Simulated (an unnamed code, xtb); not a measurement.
Stretching the N1–N2 bond in N2 (multiplicity 1 held). Energies count from the point at 1.091 Å.


R- and RO- levels are restricted; in cc, def2 and unpolarised 6-31G sets they are followed outwards from rest. U- levels take the lowest unrestricted solution at each point, which mixes spins at long bonds. Levels need not reach the same state.

Correlated levels freeze the cores.

Codes used: unnamed code; xtb for the GFN methods. Each number belongs to the level named beside it. The GFN methods have no spin term and hold the electronic entropy of 300 K.

One of these levels gives 1428.6 kJ/mol for the energy at R = 4.364 Å. Which?
A. R-r2SCAN/cc-pVTZ
B. R-CCSD(T)/cc-pVTZ
C. U-PBE/cc-pVTZ
D. GFN2-xTB

D, GFN2-xTB. The others give 1016.2 (U-PBE/cc-pVTZ), 1742.8 (R-r2SCAN/cc-pVTZ), -850.2 (R-CCSD(T)/cc-pVTZ). The negative R-CCSD(T) value is a failure of the method, not the bond's true energy: on a closed-shell reference its curve turns over as the triple bond breaks and here falls below the energy at 1.091 Å.

Doubts at one or more of the structures used: a spin-contaminated determinant (U-PBE/cc-pVTZ); a restricted determinant that unrestricted orbitals would lower (R-r2SCAN/cc-pVTZ, R-CCSD(T)/cc-pVTZ); other coupled-cluster roots lie near (R-CCSD(T)/cc-pVTZ); T1 above 0.05 (R-CCSD(T)/cc-pVTZ).
